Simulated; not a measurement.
**Strength of the C–H bond: C2H4F2 → C2H3F2 + H**

Species: C2H4F2 `CC(F)F`, singlet; C2H3F2 `[CH2]C(F)F`, doublet; H atom, doublet. 

Shapes, held fixed at every level: PBE0-D4/def2-TZVP. Flexible molecules stand in one conformer, not always the lowest. Programs: an electronic-structure code. The zero-point and thermal change to 298 K, harmonic and unscaled (PBE0-D4/def2-TZVP), is -32.4 kJ/mol.

```
                level                   kind  ΔH(298 K) (kJ/mol)  less CCSD(T)/CBS estimate
     SPW92/def2-TZVPP                    LDA              +476.6                      +34.8
 r2SCAN-D4/def2-TZVPP               meta-GGA              +417.1                      -24.7
        PBE0/def2-SVP          global hybrid              +424.8                      -17.0
  B3LYP-D4/def2-TZVPP          global hybrid              +430.6                      -11.2
r2SCAN0-D4/def2-TZVPP          global hybrid              +417.3                      -24.5
   CCSD(T)/def2-TZVPP  coupled cluster or CI              +434.4                       -7.4
      CCSD/def2-TZVPP  coupled cluster or CI              +430.6                      -11.2
 CCSD(T)/CBS estimate  coupled cluster or CI              +441.8                        0.0
```

The highest level, CCSD(T)/CBS estimate, gives ΔH(298 K) = +441.8 kJ/mol; the levels span +417.1 to +476.6. The column of differences is taken from that level and isn't an error. No measured value is set beside it here. Open shells run unrestricted unless RO is named. The CBS estimate extrapolates MP2 from def2-TZVPP and def2-QZVPP and adds CCSD(T) − MP2 in the triple-zeta set, cores frozen.

Cost: 20 of the runs behind this took 0.08 s to 7 min of wall time each (median 4 s), on 1 to 4 threads of various AMD EPYC, Arm Neoverse and Intel Xeon processors (where recorded), plus one NVIDIA H100 GPU for one of the runs. Some hosts and some GPUs were shared with other jobs. The program was a development build.
